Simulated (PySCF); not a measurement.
Task: Give a PBE0-D3(BJ)/def2-SVP geometry of `NC[C@@H](N)CF`.

Result: 
```
atom  x, y, z in Å
N1     1.678    1.071   -0.361
C2     0.834   -0.093   -0.542
C3    -0.287   -0.094    0.504
N4    -1.047    1.137    0.537
C5    -1.222   -1.265    0.311
F6    -1.834   -1.177   -0.924
H7     2.281    1.220   -1.165
H8     2.289    0.950    0.445
H9     0.363   -0.037   -1.537
H10    1.374   -1.064   -0.503
H11    0.182   -0.241    1.498
H12   -1.621    1.174   -0.306
H13   -0.379    1.903    0.444
H14   -0.680   -2.224    0.360
H15   -2.008   -1.247    1.084
```

Orientation and origin are arbitrary. Atoms count from 1 in this order. H13 on N4 lies 2.36 Å from N1, 4 bonds away (angle at H 110°; Bondi radii sum to 2.75 Å). Of the pairs four or more bonds apart, those above aside, F6···H12 is among the closest relative to their van der Waals radii: 2.44 Å, 91 % of the sum of Bondi's values. N4 (primary amine nitrogen) is pyramidal (angles 107.9°, 107.0° and 105.4°, sum 320.3°, 0.42 Å off the plane of its three neighbours). The C–C distances run from 1.511 Å (C3–C5, drawn single) to 1.533 Å (C2–C3, drawn single), a spread of 0.022 Å.

Bonds between heavy atoms (Å): N1–C2 1.449, C2–C3 1.533, C3–N4 1.447, C3–C5 1.511, C5–F6 1.382.

Theory: PBE0-D3(BJ)/def2-SVP geometry optimisation, gas phase (PySCF).

Point group: C1 (no symmetry element, even within 0.4 Å). Whether it is a minimum is left open (no frequencies). The numbers are those of one conformer (H–N1–C2–C3 -166° and 75°, N1–C2–C3–N4 53°, C2–C3–N4–H 72° and -41°, C2–C3–C5–F6 -62°).

Cost: about 40 s of CPU time on one thread; the machine was shared, so the figure is rough. That covers the optimisation of the geometry.
